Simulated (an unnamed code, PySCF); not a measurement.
**F3N (SMILES FN(F)F): values from several kinds of calculation**

**Molecular properties.** Dipole moment: 0.15 D (PBE/def2-TZVPD, PySCF) [1]. Dipole moment: 0.19 D (r2SCAN/def2-TZVPD, PySCF) [1]. Highest occupied level: -8.57 eV (PBE/def2-TZVPD, PySCF) [1]. Highest occupied level: -8.98 eV (r2SCAN/def2-TZVPD, PySCF) [1]. Mean static polarisability: 20.0 bohr³ (PBE/def2-TZVPD, PySCF) [1]. Mean static polarisability: 19.1 bohr³ (r2SCAN/def2-TZVPD, PySCF) [1]. Orbital gap: 7.21 eV (PBE/def2-TZVPD, PySCF) [1]. Orbital gap: 8.02 eV (r2SCAN/def2-TZVPD, PySCF) [1]. Atomisation energy: 207.3 kcal/mol (CCSD(T)/CBS(cc-pVQZ,cc-pV5Z) + [CCSDT(Q) - CCSD(T)]/cc-pVDZ + core + X2C, the unnamed code) [2].

[1] gas phase, geometry B3LYP-D3(BJ)/def2-TZVP. [2] electronic, to ground-state atoms. No spin-orbit coupling.

Each value carries the errors of the level beside it; levels differ from row to row.
